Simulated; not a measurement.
CH₄S, charge +1, doublet, at a GFN2-xTB geometry (a state made from the parent by changing its charge; the spin is typed, not shown lowest). Base run: BLYP/6-31G* run with an electronic-structure code.

The program was given this input:
Input:
```yaml
crystal:
  periodic: [false, false, false]
  atoms:
    - {symbol: C, position_ang: [-1.02943993, -0.44430689, 0.04872881]}
    - {symbol: S, position_ang: [0.55907768, 0.33245669, -0.03583469]}
    - {symbol: H, position_ang: [-1.13665527, -0.99947606, 0.98682976]}
    - {symbol: H, position_ang: [-1.80491537, 0.31648919, -0.02717459]}
    - {symbol: H, position_ang: [-1.14183024, -1.17864672, -0.75616545]}
    - {symbol: H, position_ang: [1.31479765, -0.79183217, 0.07749249]}
basis:
  gaussian:
    orbitals: 6-31G*
hamiltonian:
  xc: blyp
total_charge: 1
magnetization: {spin_polarized: true, initial_magnetization: 1}
```

Variants of this job, named by their change:

```
change                                                           ΔE vs base (kcal/mol)  <S^2>
---------------------------------------------------------------  ---------------------  -----
base                                                                             0.000  0.752
charge = 2; multiplicity = 3                                                     445.7  2.003
charge = 1; multiplicity = 6                                                     402.7  8.753
reference = restricted open-shell                                                0.600  0.750
charge = 2; multiplicity = 1                                                     423.1  0.000
charge = 1; multiplicity = 6; reference = restricted open-shell                  403.6  8.750
charge = 0; multiplicity = 1                                                    -208.2  0.000
charge = 3; multiplicity = 2                                                    1059.7  0.755
charge = 1; multiplicity = 4                                                     176.3  3.753
```

All states are at the same geometry, so the differences are vertical. Another spin state of an ion may lie lower. Anions depend strongly on diffuse functions, and one that lies above the neutral species isn't bound at this level. A row whose <S^2> is well above S(S+1) is a mixture of spin states.
